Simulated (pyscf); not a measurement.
Single points on ωB97X-D3(BJ)/def2-SVP structures (PySCF, gas phase). Correlated levels are frozen-core, on RHF or UHF. ΔMP2 is the change of the MP2 total energy from the triple- to the quadruple-zeta basis.

Problem. H₃C–CH₂–F (SMILES CCF) → H₂C=CH₂ (SMILES C=C) + HF (SMILES F)
Surface: singlet. Broken: C–F, C–H. Formed: F–H. Give ΔE‡ and ΔE from CCSD(T)/def2-TZVPP + ΔMP2(QZVPP), relative to the reactant's lowest minimum found.

Solution. ΔE‡ = 266.9 kJ/mol, ΔE = +65.0 kJ/mol. Zero-point energy shifts the barrier by -20.8 kJ/mol. It is an elimination, with an imaginary mode of 1895i cm⁻¹. On the product side the descent ends in a complex, 23.5 kJ/mol under the separated species and 201.8 kJ/mol under the saddle at ωB97X-D3(BJ)/def2-TZVP. This is the saddle that the search found; another between the same sides may lie lower. The CCSD(T) − MP2 part came from the unnamed code, without density fitting, on the same reference.
